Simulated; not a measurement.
Geometry (Å), basis 6-31G:
```xyz
2

Cl     0.00000     0.00000    -0.95499
Cl     0.00000     0.00000     0.95499
```

Output of a run of the program:

```
Functional definition: HF
integrals: 0.00 GiB planned
285 factors; integrals over basis functions are off by at most 1.5e-4 eV
mean field: 0.06 GiB planned
mean field evaluation 1: about -24991.2894 eV, gradient 5.4e0 eV
mean field evaluation 2: about -24991.2987 eV, gradient 5.4e0 eV
mean field evaluation 4: about -24991.5279 eV, gradient 2.5e-1 eV
mean field evaluation 8: about -24991.5285 eV, gradient 2.4e-6 eV
mean field evaluation 16: about -24991.5326 eV, gradient 6.5e-2 eV
mean field evaluation 32: about -24991.5285 eV, gradient 5.0e-5 eV
mean field evaluation 64: about -24991.5333 eV, gradient 4.5e-2 eV
mean field evaluation 96: about -24987.5019 eV, gradient 5.7e-2 eV
mean field evaluation 128: about -24987.6540 eV, gradient 3.7e-2 eV
mean field -24991.53329326 eV, -918.4219086575 hartree, gradient 8.8e-6 eV, S^2 0.758273; 7 other end points of the search recorded, 0 dependent functions left out
determinant -24991.53329326 eV, -918.4219086575 hartree, with singles and doubles -24994.49685874 eV, -918.5308176801 hartree
determinant -24991.52852831 eV, -918.4217335489 hartree, with singles and doubles -24994.49486672 eV, -918.5307444748 hartree
determinant -24991.53329326 eV, -918.4219086575 hartree, with singles and doubles -24994.49638169 eV, -918.5308001488 hartree
determinant -24991.52852831 eV, -918.4217335489 hartree, with singles and doubles -24994.49487915 eV, -918.5307449315 hartree
mean field evaluation 160: about -24991.5285 eV, gradient 1.1e-5 eV
10 core orbitals not correlated
reference -24991.52852831 eV, -918.4217335489 hartree; 7, 6 occupied and 9, 10 virtual orbitals, 285 factors
second order -2.70922880 eV of doubles, -0.00000000 eV of singles
coupled cluster: 0.05 GiB planned
cycle   1  -2.84278112 eV  change   -2.5e-1 eV  update   4.6e-2
cycle   2  -2.95856691 eV  change   -1.2e-1 eV  update   1.7e-2
cycle   3  -2.96453606 eV  change   -6.0e-3 eV  update   4.0e-3
cycle   4  -2.96603772 eV  change   -1.5e-3 eV  update   1.6e-3
cycle   5  -2.96633837 eV  change   -3.0e-4 eV  update   5.5e-4
cycle   6  -2.96634227 eV  change   -3.9e-6 eV  update   1.3e-4
cycle   7  -2.96636001 eV  change   -1.8e-5 eV  update   4.0e-5
cycle   8  -2.96635218 eV  change    7.8e-6 eV  update   1.6e-5
cycle   9  -2.96635088 eV  change    1.3e-6 eV  update   4.7e-6
perturbative correction -0.05939913 eV, -0.0021828778 hartree
WARN: these amplitudes may be one of several solutions (largest doubles amplitude 0.12, level shift 1.06 eV)
Total energy: -24994.55427832 eV, -918.5329278108 hartree
```

**Question.** Write an input that produces this run.

**Answer.** Several could match; the one computed here: 
Input:
```yaml
crystal:
  periodic: [false, false, false]
  atoms:
    - {symbol: Cl, position_ang: [-0.00000000, -0.00000000, -0.95498874]}
    - {symbol: Cl, position_ang: [0.00000000, 0.00000000, 0.95498874]}
basis:
  gaussian:
    orbitals: 6-31G
total_charge: 1
magnetization: {spin_polarized: true, initial_magnetization: 1}
correlation: {method: ccsd_t, electrons: outside_noble_gas}
```
